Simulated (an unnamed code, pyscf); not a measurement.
H₂Si=S + H₂S → HS–SiH₂–SH, an addition across a multiple bond or ene-type step on the singlet surface: H–S broken, H–S, S–Si formed. Structures and frequencies: ωB97X-D3(BJ)/def2-SVP in PySCF. Wave-function energies: unnamed code, frozen core, RHF or UHF references. In kJ/mol, from the separated reactants.

Cost: rough CPU time of the saddle's run relative to CCSD(T)/cc-pV(D+d)Z, from one job on a shared machine, with the HF step and its search for lower states.

```
level                   barrier  reaction energy  cost
----------------------  -------  ---------------  ----
ωB97M-D3(BJ)/def2-TZVP   -14.37          -178.46     –
PBE0-D3(BJ)/def2-TZVP    -39.75          -190.26     –
CCSD(T)/cc-pV(D+d)Z       14.83          -156.82     1
CCSDT(Q)/cc-pV(D+d)Z      14.54          -155.87   200
CCSD(T)/cc-pV(T+d)Z       -5.87          -171.32     8
CCSD(T)/cc-pV(Q+d)Z      -11.54          -175.37     –
```

In cc-pV(D+d)Z, going from CCSD(T) to CCSDT(Q) shifts the barrier by -0.29 and the reaction energy by +0.95 kJ/mol. With HF in the quadruple-zeta basis and the correlation energy extrapolated as X⁻³ from X = 3, 4, CCSD(T) gives -16.09 and -178.86; adding the double-zeta shift gives ΔE‡ = -16.37 and ΔE = -177.90 kJ/mol, without core correlation, relativity or geometry relaxation at these levels. On the reactant side the descent ends in an adduct with a S–Si contact, 56.46 kJ/mol under the separated species and 26.26 kJ/mol under the saddle at ωB97X-D3(BJ)/def2-TZVP. At ωB97M-D3(BJ)/def2-TZVP, PBE0-D3(BJ) the saddle lies under the separated reactants, which points to a path from their complex (located at ωB97X-D3(BJ) alone). What is counted as formed (S–Si) is already present as a longer contact in the reactant adduct; forming that adduct is a step of its own. At ωB97X-D3(BJ)/def2-TZVP the barrier from the zero used here is -30.19 kJ/mol. This is the saddle that the search found; another between the same sides may lie lower.
